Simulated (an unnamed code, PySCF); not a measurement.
Wanted: the gas-phase enthalpy of formation of FC(F)(F)C(F)(F)F [1,1,1,2,2,2-hexafluoroethane] at 298 K. Reaction (SMILES): FC(F)(F)C(F)(F)F [1,1,1,2,2,2-hexafluoroethane] + 6 C (CH4) → CC (C2H6) [ethane] + 6 CF (CH3F); bond separation energy.

Geometries: B3LYP-D3(BJ)/def2-TZVP minima from the unnamed code, one conformer each, not searched for the lowest. Cores are frozen in the correlated levels unless marked. Open shells are spin-unrestricted. No spin-orbit coupling. No relativistic terms. CBS(X,Y): correlation extrapolated as X^-3; Hartree-Fock from the larger set. The bracket is a focal-point correction in the basis named. Thermal terms are rigid-rotor harmonic-oscillator values from B3LYP-D3(BJ) frequencies (unnamed code or PySCF) at 298.15 K and 1 atm. 1 Eh = 627.5095 kcal/mol. PBE is always shown; the other two functionals were drawn at random. The atomisation route leaves out scalar relativity and anharmonic zero-point terms, the atoms' spin-orbit terms, and in the frozen-core level the core correlation. Atomic data: G2/97 table in ASE.

Tabulated enthalpies of formation of the partners: C (CH4) -17.8 kcal/mol, ATcT 1.112; CC (C2H6) -20.0 kcal/mol, ATcT 1.112; CF (CH3F) -56.5 kcal/mol, ATcT 1.112.

| level | computed ΔH of the reaction (kcal/mol) | ΔHf by atomisation and measured atoms (kcal/mol) |
|---|---|---|
| PBE/def2-TZVPD (unnamed code) | 66.7 | -365.7 |
| r2SCAN-D4/def2-TZVPD (unnamed code + dftd4) | 76.8 | -332.4 |
| B3LYP-D3(BJ)/def2-TZVPD (unnamed code + dftd3) | 61.6 | -311.4 |
| RI-MP2/CBS(cc-pVTZ,cc-pVQZ)+[CCSD(T)-MP2]/cc-pVTZ (unnamed code) | 68.8 | -323.2 |

Problem. Derive ΔHf from the reaction at each level, and compare how far the levels part by the two routes.

Solution. 
The partners sum to -252.2 kcal/mol (products minus other reactants), so ΔHf = (-252.2 - ΔH):
- PBE/def2-TZVPD: -318.9; errors +3.9 by the reaction, -42.9 by atomisation
- r2SCAN-D4/def2-TZVPD: -329.0; errors -6.2 by the reaction, -9.6 by atomisation
- B3LYP-D3(BJ)/def2-TZVPD: -313.8; errors +9.0 by the reaction, +11.4 by atomisation
- RI-MP2/CBS(cc-pVTZ,cc-pVQZ)+[CCSD(T)-MP2]/cc-pVTZ: -321.0; errors +1.8 by the reaction, -0.4 by atomisation
All levels span 15.2 kcal/mol by the reaction and 54.3 by atomisation; without PBE they span 15.2 and 21.0. The errors are against the measured -322.8 kcal/mol (ATcT 1.112).
